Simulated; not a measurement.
Process, species as SMILES: FOF + H+ -> F[OH+]F (at O, the best of the heteroatom sites tried; carbon was not tried)

Wanted: proton affinity (enthalpy at 298 K), in kcal/mol. Positive where the reaction releases energy. Set-up: no spin-orbit coupling; non-relativistic; LANL2DZ all-electron up to Ne; six Cartesian d functions in 6-31G* and its kin unless marked 5d; no dispersion term unless named; 6-311+G** with 5d. Ab initio and DFT rows: single points at B3LYP-D3(BJ) geometries, with unscaled harmonic terms from B3LYP/6-31G* at its own minima.

```json
[
 {"level": "PBE/STO-3G", "program": "unnamed code", "proton affinity (enthalpy at 298 K) (kcal/mol)": "162.3"},
 {"level": "PBE/3-21G", "program": "unnamed code", "proton affinity (enthalpy at 298 K) (kcal/mol)": "107.3"},
 {"level": "PBE/LANL2DZ", "program": "unnamed code", "proton affinity (enthalpy at 298 K) (kcal/mol)": "96.1"},
 {"level": "PBE/6-31G*", "program": "unnamed code", "proton affinity (enthalpy at 298 K) (kcal/mol)": "111.2"},
 {"level": "PBE/def2-SVP", "program": "unnamed code", "proton affinity (enthalpy at 298 K) (kcal/mol)": "109.8"},
 {"level": "PBE/6-311+G**", "program": "unnamed code", "proton affinity (enthalpy at 298 K) (kcal/mol)": "104.2"},
 {"level": "PBE/def2-TZVPD", "program": "unnamed code", "proton affinity (enthalpy at 298 K) (kcal/mol)": "108.1"}
]
```

No value to compare with is used here. The 6 habitual levels span 96.1 (PBE/LANL2DZ) to 162.3 kcal/mol (PBE/STO-3G); PBE/def2-TZVPD gives 108.1.

The sets are all those run for this method; runs whose electronic state is in doubt are left out.
